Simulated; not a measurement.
Reactions of `CN=C(C)S`.

Gas-phase electronic energies from the program, PBE0-D4/def2-TZVP geometries. CBS: MP2 limit from def2 TZ/QZ plus the TZ coupled-cluster correction, frozen cores. This one scheme is used for every species. Double bonds are as drawn, so ΔE can hold a change between cis and trans. Functionals use def2-TZVPP. Triplets are unrestricted, without spin–orbit coupling. Each species was taken in one conformer, which may not be the lowest.

```json
{"reaction": "`C/N=C(\\C)S` → `N/C=C/CS`", "MP2/CBS(def2) (kJ/mol)": "7", "ωB97M-V (kJ/mol)": "7", "r2SCAN-D4 (kJ/mol)": "11", "PBE0-D4 (kJ/mol)": "6", "CCSD(T)/CBS(def2) (kJ/mol)": "6"}
{"reaction": "`C/N=C(\\C)S` → `C/C(S)=C/N`", "MP2/CBS(def2) (kJ/mol)": "-19", "ωB97M-V (kJ/mol)": "-15", "r2SCAN-D4 (kJ/mol)": "-13", "PBE0-D4 (kJ/mol)": "-19", "CCSD(T)/CBS(def2) (kJ/mol)": "-15"}
{"reaction": "`C/N=C(\\C)S` → `[CH2]` (triplet) + `CC(=N)S`", "MP2/CBS(def2) (kJ/mol)": "420", "ωB97M-V (kJ/mol)": "409", "r2SCAN-D4 (kJ/mol)": "383", "PBE0-D4 (kJ/mol)": "405", "CCSD(T)/CBS(def2) (kJ/mol)": "405"}
{"reaction": "`C/N=C(\\C)S` + HCl → `C/N=C(/C)Cl` + H₂S", "MP2/CBS(def2) (kJ/mol)": "-4", "ωB97M-V (kJ/mol)": "-6", "r2SCAN-D4 (kJ/mol)": "-10", "PBE0-D4 (kJ/mol)": "-7", "CCSD(T)/CBS(def2) (kJ/mol)": "-5"}
```

Largest T1 diagnostic: 0.013, for `CC(=N)S`.

Wall-clock times of runs on species here (2 to 12 atoms): B97M-V/def2-TZVPP single point (5 runs), 0.55 to 9.5 s each; CCSD(T)/def2-TZVPP single point (8 runs), 0.25 s to 3 min each. They ran on 2 to 4 threads of various AMD EPYC and Arm Neoverse processors (where recorded). Some hosts were shared, so the times are rough. The program was a development build.
